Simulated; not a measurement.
**Smallest direct gap on the k points sampled of chalcopyrite AgGaSe2 at several levels of theory**

No measured gap is used here.

```tsv
level (code)	value (eV)	cell (Å³/atom)
LDA	0.19	23.46
PBE	0.21	25.73
PBEsol	0.23	24.29
revPBE	0.26	26.54
PBE-D4	[?]	24.54
r²SCAN-D4	[?]	24.53
PBE0	2.18	24.42
r²SCAN0	2.50	24.42
Hartree–Fock	[?]	24.42
```

Some entries are withheld; supply them.


- PBE-D4, value (eV): 0.33
- r²SCAN-D4, value (eV): 0.88
- Hartree–Fock, value (eV): 8.05

Computed values are for a static lattice. Levels without +SOC have no spin–orbit coupling; where heavier elements are present it shifts gaps, mostly down, and can invert bands.  Values are at the level's own relaxed cell; PBE0 at the measured cell; r²SCAN0 at the measured cell; Hartree–Fock at the measured cell. Cutoffs and k meshes differ between the levels. The program's density-functional and Hartree–Fock values are scalar-relativistic unless marked +SOC, with PAW data made under PBE.
